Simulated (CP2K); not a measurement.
**A workflow on doublet [CH2N2]+**

Wanted: a series of 9 runs (UPBE/SZV-MOLOPT-GTH, PBE/DZVP-MOLOPT-GTH, UPBE/DZVP-MOLOPT-GTH, PBE/TZVP-MOLOPT-GTH, UPBE/TZVP-MOLOPT-GTH, PBE/TZV2P-MOLOPT-GTH, UPBE/TZV2P-MOLOPT-GTH, PBE/TZV2PX-MOLOPT-GTH, and more) of CH2N2. 

Program for the calculation: CP2K 2026.2.

1 further run of the same task is left out (set aside as unsound or not needed).

**1. The system as given**

[CH2N2]+: 5 atoms, total charge +1, spin state doublet. As SMILES of the parent species, `N=C=N`. Geometry: relaxed at GFN2-xTB. That shape belongs to the parent species and isn't relaxed for this state.

Bond lengths: N1–C2 1.204 Å, C2–N3 1.204 Å, N1–H4 0.999 Å, N3–H5 0.999 Å. Angles: N1–C2–N3 164.8°, C2–N1–H4 128.9°, C2–N3–H5 128.6°.

**2. Energy and forces at UPBE/SZV-MOLOPT-GTH (core potential) (run 1)**

Contents of run.inp:

```
&GLOBAL
   PROJECT run
   RUN_TYPE ENERGY_FORCE
   PRINT_LEVEL MEDIUM
&END
&FORCE_EVAL
   METHOD QUICKSTEP
   &DFT
      BASIS_SET_FILE_NAME BASIS_MOLOPT
      POTENTIAL_FILE_NAME GTH_POTENTIALS
      CHARGE 1
      MULTIPLICITY 2
      SPIN_POLARIZED T
      &QS
         METHOD GPW
         EPS_DEFAULT 1.0E-10
      &END
      &MGRID
         CUTOFF 400
         REL_CUTOFF 50
         NGRIDS 4
      &END
      &POISSON
         PERIODIC NONE
         POISSON_SOLVER MULTIPOLE
      &END
      &SCF
         SCF_GUESS ATOMIC
         EPS_SCF 1.0E-06
         MAX_SCF 50
         &OT
            MINIMIZER DIIS
            PRECONDITIONER FULL_ALL
         &END
         &OUTER_SCF
            EPS_SCF 1.0E-06
            MAX_SCF 8
         &END
      &END
      &XC
         &XC_FUNCTIONAL PBE
         &END
      &END
      &PRINT
         &MOMENTS
            PERIODIC F
            REFERENCE COM
            MAX_MOMENT 1
         &END
         &MO_CUBES
            NLUMO 5
            NHOMO -1
            WRITE_CUBE F
         &END
         &HIRSHFELD OFF
         &END
      &END
   &END
   &SUBSYS
      &CELL
         ABC 12 9 9
         PERIODIC NONE
      &END
      &COORD
         N      4.787445     4.201305     4.335835
         C      5.986815     4.297655     4.361935
         N      7.169975     4.113075     4.237455
         H      4.107875     4.886925     4.078825
         H      7.892125     4.211865     4.921175
      &END
      &KIND N
         BASIS_SET SZV-MOLOPT-GTH-q5
         POTENTIAL GTH-PBE-q5
      &END
      &KIND C
         BASIS_SET SZV-MOLOPT-GTH-q4
         POTENTIAL GTH-PBE-q4
      &END
      &KIND H
         BASIS_SET SZV-MOLOPT-GTH-q1
         POTENTIAL GTH-PBE-q1
      &END
   &END
   &PRINT
      &FORCES ON
      &END
   &END
&END
```

Started as:

```console
$ OMP_NUM_THREADS=2 cp2k.psmp run.inp > run.out
```

What it wrote:

```text
CP2K| version string:                                       CP2K version 2026.2
[...]
 GLOBAL| Method name                                                        CP2K
[...]
 GLOBAL| Run type                                                   ENERGY_FORCE
[...]
 DFT| Spin unrestricted (spin-polarized) Kohn-Sham calculation               UKS
 DFT| Multiplicity                                                             2
[...]
 DFT| Charge                                                                   1
[...]
 FUNCTIONAL| PBE:
 QS| Method:                                                                 GPW
[...]
 QS| Density cutoff [a.u.]:                                                200.0
[...]
 QS| Relative density cutoff [a.u.]:                                        25.0
[...]
                             - Atoms:                                          5
[...]
                             - Spherical basis functions:                     14
[...]
 Number of electrons:                                                          8
[...]
     1 OT DIIS     0.15E+00    1.5     0.24033639       -24.5970775178 -2.46E+01
[...]
     8 OT DIIS     0.15E+00    1.8     0.00000042       -26.1779887652 -1.04E-09
  *** SCF run converged in     8 steps ***
[...]
  Overlap energy of the core charge distribution:               0.00000486848376
  Self energy of the core charge distribution:                -65.85719352399479
  Core Hamiltonian energy:                                     18.92493065139557
  Hartree energy:                                              27.75709654843741
  Exchange-correlation energy:                                 -7.00282730955121
  Total energy:                                               -26.17798876522927
[...]
                     Mulliken Population Analysis
 #  Atom  Element  Kind  Atomic population (alpha,beta) Net charge  Spin moment
       1     N        1         2.888420     2.263637    -0.152057     0.624783
       2     C        2         1.681806     1.904757     0.413437    -0.222951
       3     N        1         2.886558     2.265795    -0.152353     0.620762
       4     H        3         0.271650     0.282570     0.445780    -0.010919
       5     H        3         0.271566     0.283241     0.445193    -0.011675
 # Total charge and spin        8.000000     7.000000     1.000000     1.000000
[...]
  Dipole moment [Debye]
    X=  0.5719662E-01 Y=  0.1331060E+01 Z=  0.7418558E+00  Total=      1.5249069
[...]
 HOMO - LUMO gap [eV] :    0.635012
[...]
 ENERGY| Total FORCE_EVAL ( QS ) energy [hartree]            -26.177988765237682
 FORCES| Atomic forces [hartree/bohr]
 FORCES|   Atom     x               y               z               |f|
 FORCES|      1 -1.30148683E-01 -9.56707157E-03  1.90241947E-02   1.31879219E-01
 FORCES|      2 -7.85008825E-04 -3.13015502E-03 -9.79057994E-04   3.37233804E-03
 FORCES|      3  1.32152835E-01 -1.87824580E-03 -2.63297070E-02   1.34763323E-01
 FORCES|      4 -5.61939505E-02  2.30374769E-02 -1.87851103E-02   6.35717373E-02
 FORCES|      5  5.63734551E-02 -7.91390841E-03  2.73567302E-02   6.31584283E-02
 FORCES| Sum     1.39864831E-03  5.48096065E-04  2.87049566E-04
 FORCES| Total atomic force                                       1.52938675E-03
[...]
```

It took 1.8 min on 2 threads of Arm Neoverse V1, shared host; peak memory 1.2 GiB.

**3. Singlet neutral CH2N2: energy and forces at PBE/DZVP-MOLOPT-GTH (core potential) (run 2)**

Contents of job.inp:

```
&GLOBAL
   PROJECT_NAME job
   RUN_TYPE ENERGY_FORCE
   PRINT_LEVEL MEDIUM
&END GLOBAL

&FORCE_EVAL
   METHOD Quickstep
   &DFT
      BASIS_SET_FILE_NAME BASIS_MOLOPT
      POTENTIAL_FILE_NAME GTH_POTENTIALS
      CHARGE 0
      MULTIPLICITY 1
      # Quickstep
      &QS
         METHOD GPW
         EPS_DEFAULT 1.0E-10
      &END QS
      # plane-wave cutoff in Ry
      &MGRID
         CUTOFF 400
         REL_CUTOFF 50
         NGRIDS 4
      &END MGRID
      # isolated system
      &POISSON
         PERIODIC NONE
         POISSON_SOLVER MULTIPOLE
      &END POISSON
      &SCF
         SCF_GUESS ATOMIC
         EPS_SCF 1.0E-06
         MAX_SCF 80
         ADDED_MOS 3
         &DIAGONALIZATION
            ALGORITHM STANDARD
         &END DIAGONALIZATION
         &MIXING
            METHOD BROYDEN_MIXING
            ALPHA 0.3
            NBUFFER 8
         &END MIXING
      &END SCF
      &XC
         &XC_FUNCTIONAL PBE
         &END XC_FUNCTIONAL
      &END XC
      &PRINT
         &MOMENTS
            PERIODIC F
            REFERENCE COM
            MAX_MOMENT 1
         &END MOMENTS
         &MO ON
            ENERGIES T
            OCCUPATION_NUMBERS T
            NDIGITS 6
            &EACH
               QS_SCF 0
            &END EACH
            ADD_LAST NUMERIC
         &END MO
         &HIRSHFELD OFF
         &END HIRSHFELD
      &END PRINT
   &END DFT
   # atoms, cell and kinds
   &SUBSYS
      # vacuum box
      &CELL
         ABC [angstrom] 12 9 9
         PERIODIC NONE
      &END CELL
      &COORD
         N      4.787445     4.201305     4.335835
         C      5.986815     4.297655     4.361935
         N      7.169975     4.113075     4.237455
         H      4.107875     4.886925     4.078825
         H      7.892125     4.211865     4.921175
      &END COORD
      &KIND N
         BASIS_SET DZVP-MOLOPT-GTH-q5
         POTENTIAL GTH-PBE-q5
      &END KIND
      &KIND C
         BASIS_SET DZVP-MOLOPT-GTH-q4
         POTENTIAL GTH-PBE-q4
      &END KIND
      &KIND H
         BASIS_SET DZVP-MOLOPT-GTH-q1
         POTENTIAL GTH-PBE-q1
      &END KIND
   &END SUBSYS
   &PRINT
      &FORCES ON
      &END FORCES
   &END PRINT
&END FORCE_EVAL
```

Started as:

```console
$ OMP_NUM_THREADS=2 cp2k.psmp -i job.inp > job.out 2>&1
```

What it wrote, shortened:

```text
CP2K| version string:                                       CP2K version 2026.2
[...]
 GLOBAL| Method name                                                        CP2K
[...]
 GLOBAL| Run type                                                   ENERGY_FORCE
[...]
 DFT| Spin restricted Kohn-Sham (RKS) calculation                            RKS
 DFT| Multiplicity                                                             1
[...]
 DFT| Charge                                                                   0
[...]
 FUNCTIONAL| PBE:
 QS| Method:                                                                 GPW
[...]
 QS| Density cutoff [a.u.]:                                                200.0
[...]
 QS| Relative density cutoff [a.u.]:                                        25.0
[...]
                             - Atoms:                                          5
[...]
                             - Spherical basis functions:                     49
[...]
 Number of electrons:                                                         16
[...]
     1 NoMix/Diag. 0.30E+00    0.9     1.39357067       -26.3908097893 -2.64E+01
[...]
    20 Broy./Diag. 0.30E+00    1.3     0.00000065       -26.7346892310 -1.92E-06
  *** SCF run converged in    20 steps ***
[...]
  Overlap energy of the core charge distribution:               0.00000486848376
  Self energy of the core charge distribution:                -65.85719352399479
  Core Hamiltonian energy:                                     19.86748548296783
  Hartree energy:                                              26.75566572759442
  Exchange-correlation energy:                                 -7.50065178604760
  Total energy:                                               -26.73468923099639
[...]
                     Mulliken Population Analysis
 #  Atom  Element  Kind  Atomic population                           Net charge
       1     N        1          5.199404                             -0.199404
       2     C        2          3.830306                              0.169694
       3     N        1          5.199770                             -0.199770
       4     H        3          0.885172                              0.114828
[...]
 ENERGY| Total FORCE_EVAL ( QS ) energy [hartree]            -26.734688576183739
[...]
```

It took 27 s on 2 threads of Arm Neoverse V1, shared host; peak memory 1.6 GiB.

Run 3 isn't shown in full; the table further down has it.

**4. Singlet neutral CH2N2: energy and forces at PBE/TZVP-MOLOPT-GTH (core potential) (run 4)**

Contents of molecule.inp:

```
&GLOBAL
 PROJECT molecule
 RUN_TYPE ENERGY_FORCE
 PRINT_LEVEL MEDIUM
&END GLOBAL

&FORCE_EVAL
 METHOD QUICKSTEP
 &DFT
  BASIS_SET_FILE_NAME BASIS_MOLOPT
  POTENTIAL_FILE_NAME GTH_POTENTIALS
  CHARGE 0
  MULTIPLICITY 1
  ! Quickstep
  &QS
   METHOD GPW
   EPS_DEFAULT 1.0E-10
  &END QS
  ! real-space grids
  &MGRID
   CUTOFF 400
   REL_CUTOFF 50
   NGRIDS 4
  &END MGRID
  ! no periodic images
  &POISSON
   PERIODIC NONE
   POISSON_SOLVER MULTIPOLE
  &END POISSON
  ! SCF settings
  &SCF
   SCF_GUESS ATOMIC
   EPS_SCF 1.0E-06
   MAX_SCF 80
   ADDED_MOS 3
   &DIAGONALIZATION
    ALGORITHM STANDARD
   &END DIAGONALIZATION
   &MIXING
    METHOD BROYDEN_MIXING
    ALPHA 0.3
    NBUFFER 8
   &END MIXING
  &END SCF
  ! exchange and correlation
  &XC
   &XC_FUNCTIONAL PBE
   &END XC_FUNCTIONAL
  &END XC
  &PRINT
   &MOMENTS
    PERIODIC F
    REFERENCE COM
    MAX_MOMENT 1
   &END MOMENTS
   &MO ON
    ENERGIES T
    OCCUPATION_NUMBERS T
    NDIGITS 6
    &EACH
     QS_SCF 0
    &END EACH
    ADD_LAST NUMERIC
   &END MO
   &HIRSHFELD OFF
   &END HIRSHFELD
  &END PRINT
 &END DFT
 &SUBSYS
  ! vacuum box
  &CELL
   ABC [angstrom] 12 9 9
   PERIODIC NONE
  &END CELL
  &COORD
   N      4.787445     4.201305     4.335835
   C      5.986815     4.297655     4.361935
   N      7.169975     4.113075     4.237455
   H      4.107875     4.886925     4.078825
   H      7.892125     4.211865     4.921175
  &END COORD
  &KIND N
   BASIS_SET TZVP-MOLOPT-GTH-q5
   POTENTIAL GTH-PBE-q5
  &END KIND
  &KIND C
   BASIS_SET TZVP-MOLOPT-GTH-q4
   POTENTIAL GTH-PBE-q4
  &END KIND
  &KIND H
   BASIS_SET TZVP-MOLOPT-GTH-q1
   POTENTIAL GTH-PBE-q1
  &END KIND
 &END SUBSYS
 ! extra output
 &PRINT
  &FORCES ON
  &END FORCES
 &END PRINT
&END FORCE_EVAL
```

Started as:

```console
$ OMP_NUM_THREADS=2 cp2k.psmp -i molecule.inp -o molecule.out
```

What it wrote, shortened:

```text
CP2K| version string:                                       CP2K version 2026.2
[...]
 GLOBAL| Method name                                                        CP2K
[...]
 GLOBAL| Run type                                                   ENERGY_FORCE
[...]
 DFT| Spin restricted Kohn-Sham (RKS) calculation                            RKS
 DFT| Multiplicity                                                             1
[...]
 DFT| Charge                                                                   0
[...]
 FUNCTIONAL| PBE:
 QS| Method:                                                                 GPW
[...]
 QS| Density cutoff [a.u.]:                                                200.0
[...]
 QS| Relative density cutoff [a.u.]:                                        25.0
[...]
                             - Atoms:                                          5
[...]
                             - Spherical basis functions:                     63
[...]
 Number of electrons:                                                         16
[...]
     1 NoMix/Diag. 0.30E+00    1.0     1.46288603       -26.4394904622 -2.64E+01
[...]
    21 Broy./Diag. 0.30E+00    1.4     0.00000095       -26.7389707620 -7.16E-07
  *** SCF run converged in    21 steps ***
[...]
  Overlap energy of the core charge distribution:               0.00000486848376
  Self energy of the core charge distribution:                -65.85719352399479
  Core Hamiltonian energy:                                     19.89808512450593
  Hartree energy:                                              26.71661258760320
  Exchange-correlation energy:                                 -7.49647981860080
  Total energy:                                               -26.73897076200272
[...]
                     Mulliken Population Analysis
 #  Atom  Element  Kind  Atomic population                           Net charge
       1     N        1          5.244332                             -0.244332
       2     C        2          3.829970                              0.170030
       3     N        1          5.245001                             -0.245001
       4     H        3          0.840297                              0.159703
[...]
 ENERGY| Total FORCE_EVAL ( QS ) energy [hartree]            -26.738970579228699
[...]
```

Run time: 29 s. Hardware: 2 threads of Arm Neoverse V1, shared host; peak memory 1.6 GiB.

Runs 5 to 8 aren't shown in full; the table further down has their settings and results.

**5. Energy and forces at UPBE/TZV2PX-MOLOPT-GTH (core potential) (run 9)**

Contents of gas.inp:

```
&FORCE_EVAL
 METHOD QUICKSTEP
 &DFT
  BASIS_SET_FILE_NAME BASIS_MOLOPT
  POTENTIAL_FILE_NAME GTH_POTENTIALS
  CHARGE 1
  MULTIPLICITY 2
  UNRESTRICTED_KOHN_SHAM T
  &QS
   METHOD GPW
   EPS_DEFAULT 1.0E-10
  &END QS
  &MGRID
   CUTOFF 400
   REL_CUTOFF 50
   NGRIDS 4
  &END MGRID
  &POISSON
   PERIODIC NONE
   POISSON_SOLVER MULTIPOLE
  &END POISSON
  ! self-consistent field
  &SCF
   SCF_GUESS ATOMIC
   EPS_SCF 1.0E-06
   MAX_SCF 50
   &OT
    MINIMIZER DIIS
    PRECONDITIONER FULL_ALL
   &END OT
   &OUTER_SCF
    EPS_SCF 1.0E-06
    MAX_SCF 8
   &END OUTER_SCF
  &END SCF
  &XC
   &XC_FUNCTIONAL PBE
   &END XC_FUNCTIONAL
  &END XC
  ! extra output
  &PRINT
   &MOMENTS
    PERIODIC F
    REFERENCE COM
    MAX_MOMENT 1
   &END MOMENTS
   &MO_CUBES
    NLUMO 5
    NHOMO -1
    WRITE_CUBE F
   &END MO_CUBES
   &HIRSHFELD OFF
   &END HIRSHFELD
  &END PRINT
 &END DFT
 ! structure
 &SUBSYS
  ! box in angstrom
  &CELL
   ABC 12 9 9
   PERIODIC NONE
  &END CELL
  &COORD
   N      4.787445     4.201305     4.335835
   C      5.986815     4.297655     4.361935
   N      7.169975     4.113075     4.237455
   H      4.107875     4.886925     4.078825
   H      7.892125     4.211865     4.921175
  &END COORD
  &KIND N
   BASIS_SET TZV2PX-MOLOPT-GTH-q5
   POTENTIAL GTH-PBE-q5
  &END KIND
  &KIND C
   BASIS_SET TZV2PX-MOLOPT-GTH-q4
   POTENTIAL GTH-PBE-q4
  &END KIND
  &KIND H
   BASIS_SET TZV2PX-MOLOPT-GTH-q1
   POTENTIAL GTH-PBE-q1
  &END KIND
 &END SUBSYS
 &PRINT
  &FORCES ON
  &END FORCES
 &END PRINT
&END FORCE_EVAL

&GLOBAL
 PROJECT gas
 RUN_TYPE ENERGY_FORCE
 PRINT_LEVEL MEDIUM
&END GLOBAL
```

Started as:

```console
$ OMP_NUM_THREADS=2 cp2k.psmp -i gas.inp -o gas.out
```

What it wrote, shortened:

```text
CP2K| version string:                                       CP2K version 2026.2
[...]
 GLOBAL| Method name                                                        CP2K
[...]
 GLOBAL| Run type                                                   ENERGY_FORCE
[...]
 DFT| Spin unrestricted (spin-polarized) Kohn-Sham calculation               UKS
 DFT| Multiplicity                                                             2
[...]
 DFT| Charge                                                                   1
[...]
 FUNCTIONAL| PBE:
 QS| Method:                                                                 GPW
[...]
 QS| Density cutoff [a.u.]:                                                200.0
[...]
 QS| Relative density cutoff [a.u.]:                                        25.0
[...]
                             - Atoms:                                          5
[...]
                             - Spherical basis functions:                    115
[...]
 Number of electrons:                                                          8
[...]
     1 OT DIIS     0.15E+00    1.7     0.12677629       -24.0196838406 -2.40E+01
[...]
     5 OT DIIS     0.15E+00    2.1     0.00000089       -26.3598140452 -1.00E-09
  *** SCF run converged in     5 steps ***
[...]
  Overlap energy of the core charge distribution:               0.00000486848376
  Self energy of the core charge distribution:                -65.85719352399479
  Core Hamiltonian energy:                                     19.53035483214104
  Hartree energy:                                              27.13763624025321
  Exchange-correlation energy:                                 -7.17061646207512
  Total energy:                                               -26.35981404519191
[...]
                     Mulliken Population Analysis
 #  Atom  Element  Kind  Atomic population (alpha,beta) Net charge  Spin moment
       1     N        1         2.774596     2.200456     0.024948     0.574140
       2     C        2         1.778999     1.927241     0.293760    -0.148242
       3     N        1         2.774357     2.201432     0.024211     0.572925
       4     H        3         0.336273     0.334737     0.328990     0.001536
[...]
  Dipole moment [Debye]
    X=  0.4040485E-01 Y=  0.1152521E+01 Z=  0.6471610E+00  Total=      1.3224045
[...]
 HOMO - LUMO gap [eV] :    0.655100
[...]
 ENERGY| Total FORCE_EVAL ( QS ) energy [hartree]            -26.359814046021917
[...]
```

It took 2 min on 2 threads of Arm Neoverse V1, shared host; peak memory 1.2 GiB.

**6. All runs side by side**

| run | level | iteration cap | solver | partner | energy (Eh) | HOMO energy (eV) | LUMO energy (eV) | largest force (eV/Å) | wall time |
| --- | --- | --- | --- | --- | --- | --- | --- | --- | --- |
| 1 | UPBE/SZV-MOLOPT-GTH (core potential) | 50 | OT | cation | -26.177989 | -15.62 | -14.99 | 6.930 | 1.8 min |
| 2 | PBE/DZVP-MOLOPT-GTH (core potential) | 80 | DIAG | base | -26.734689 | -6.63 | -0.02 | 2.138 | 27 s |
| 3 | UPBE/DZVP-MOLOPT-GTH (core potential) | 50 | OT | cation | -26.347717 | -14.82 | -14.30 | 1.886 | 52 s |
| 4 | PBE/TZVP-MOLOPT-GTH (core potential) | 80 | DIAG | base | -26.738971 | -6.68 | -0.17 | 1.846 | 29 s |
| 5 | UPBE/TZVP-MOLOPT-GTH (core potential) | 50 | OT | cation | not converged | – | – | – | 15 min |
| 6 | PBE/TZV2P-MOLOPT-GTH (core potential) | 80 | DIAG | base | -26.740545 | -6.69 | -0.23 | 1.851 | 29 s |
| 7 | UPBE/TZV2P-MOLOPT-GTH (core potential) | 50 | OT | cation | not converged | – | – | – | 15 min |
| 8 | PBE/TZV2PX-MOLOPT-GTH (core potential) | 80 | DIAG | base | -26.745206 | -6.69 | -0.24 | 1.741 | 30 s |
| 9 | UPBE/TZV2PX-MOLOPT-GTH (core potential) | 50 | OT | cation | -26.359814 | -14.87 | -14.22 | 1.602 | 2 min |

Convergence of the total energy of singlet CH2N2 with the basis set, against the last point:

```
        basis set  from the last (mEh)  wall time
  DZVP-MOLOPT-GTH              +10.518       27 s
  TZVP-MOLOPT-GTH               +6.236       29 s
 TZV2P-MOLOPT-GTH               +4.662       29 s
TZV2PX-MOLOPT-GTH               +0.000       30 s
```

Convergence of the HOMO energy of singlet CH2N2 with the basis set, against the last point:

```
        basis set  from the last (eV)  wall time
  DZVP-MOLOPT-GTH             +0.0584       27 s
  TZVP-MOLOPT-GTH             +0.0134       29 s
 TZV2P-MOLOPT-GTH             +0.0034       29 s
TZV2PX-MOLOPT-GTH             +0.0000       30 s
```

**7. What came out**

| quantity | value |
| --- | --- |
| run 9, UPBE/TZV2PX-MOLOPT-GTH: total energy | -26.35981 Eh |
| run 9, UPBE/TZV2PX-MOLOPT-GTH: HOMO energy (highest over α and β) | -14.87 eV |
| run 9, UPBE/TZV2PX-MOLOPT-GTH: LUMO energy (lowest over α and β) | -14.22 eV |
| run 9, UPBE/TZV2PX-MOLOPT-GTH: ⟨S²⟩ | 0.771 |
| run 9, UPBE/TZV2PX-MOLOPT-GTH: largest force on an atom | 1.602 eV/Å |
| vertical ionisation energy (to the doublet cation), PBE/DZVP-MOLOPT-GTH | 10.530 eV |
| vertical ionisation energy (to the doublet cation), PBE/TZV2PX-MOLOPT-GTH | 10.487 eV |

In words: For the total energy of singlet CH2N2 to stay within 10 mEh of the last point, TZVP-MOLOPT-GTH is the first point of the series from which all later ones do (29 s against 30 s). For the HOMO energy of singlet CH2N2 to stay within 0.05 eV of the last point, TZVP-MOLOPT-GTH is the first point of the series from which all later ones do (29 s against 30 s). In run 1 the basis is minimal, so the values are rough. All runs together took 36 min, the longest 15 min. 2 of the 9 runs did not end normally.
